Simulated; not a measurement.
Starting geometry of a relaxation: BCl3, multiplicity 1.

```xyz
4

B     -0.0084     0.0078    -0.0246
Cl     1.6511    -0.2466    -0.4308
Cl    -0.6088    -0.6665     1.4565
Cl    -1.0339     0.9053    -1.0011
```
Charge 0, spin multiplicity 1.

Level of theory: r2SCAN/def2-TZVP, unrestricted as run.

After 5 energy evaluations the energy has fallen by 1.49 kcal/mol and the intended bonds are there, in a shape that is trigonal planar. The end point (D3h): minimum.

Final distances B1–Cl2 1.742 Å, B1–Cl3 1.742 Å, B1–Cl4 1.742 Å; angles at B1 120, 120, 120°.

No other multiplicity that converged ends lower. At the end point <S²> = 0.00. Bonds are judged by distance (1.2 times the sum of covalent radii, 1.32 for bridging hydrogen, 1.5 where pieces are held stiffly; atoms across a flat four-ring of two O, N, S or halogen bridges, and doubly bridged s-block atoms, are not joined).
